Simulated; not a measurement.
Correlation energies of C₃H₃F₃, SMILES `F/C=C\C(F)F` by basis set

```json
{"atom": "F1", "x (Å)": "-1.993", "y (Å)": "-0.527", "z (Å)": "0.152"}
{"atom": "C2", "x (Å)": "-1.258", "y (Å)": "0.413", "z (Å)": "-0.441"}
{"atom": "C3", "x (Å)": "0.056", "y (Å)": "0.467", "z (Å)": "-0.330"}
{"atom": "C4", "x (Å)": "0.861", "y (Å)": "-0.499", "z (Å)": "0.458"}
{"atom": "F5", "x (Å)": "1.568", "y (Å)": "0.160", "z (Å)": "1.416"}
{"atom": "F6", "x (Å)": "1.772", "y (Å)": "-1.109", "z (Å)": "-0.348"}
{"atom": "H7", "x (Å)": "-1.862", "y (Å)": "1.109", "z (Å)": "-1.012"}
{"atom": "H8", "x (Å)": "0.590", "y (Å)": "1.259", "z (Å)": "-0.840"}
{"atom": "H9", "x (Å)": "0.264", "y (Å)": "-1.273", "z (Å)": "0.945"}
```

Total charge 0; spin multiplicity 1. The geometry is a stationary point of PBE0-D4/def2-TZVP. It is one conformer, not always the lowest. Frozen core, restricted reference. CBS rows extrapolate triple and quadruple zeta; past MP2 they add the triple-zeta difference.

```tsv
basis	HF (Eh)	MP2 corr.	CCSD corr.	(T)	CCSD(T) total
def2-TZVPP	-413.81443	-1.21867	-1.23977	-0.04422	-415.09842
def2-QZVPP	?	?	–	–	–
CBS(def2)	-413.83487	?	?	as TZ	?
```

Problem. Fill in the withheld values. (An estimate is asked.)

Solution. The calculation gave: def2-QZVPP HF (Eh): -413.83240; def2-QZVPP MP2 corr.: -1.32269; CBS(def2) MP2 corr.: -1.39974; CBS(def2) CCSD corr.: -1.42084; CBS(def2) CCSD(T) total: -415.29993.

Wall-clock times of runs on this molecule (9 atoms): PBE0-D4/def2-TZVPP single point, 1.7 s; MP2/def2-QZVPP single point, 14 s; PBE0-D4/def2-TZVP relaxation, 16 s; CCSD(T)/def2-TZVPP single point, 1.8 min. They ran on 4 threads of AMD EPYC 7B13. The hosts were shared, and the program was a development build.
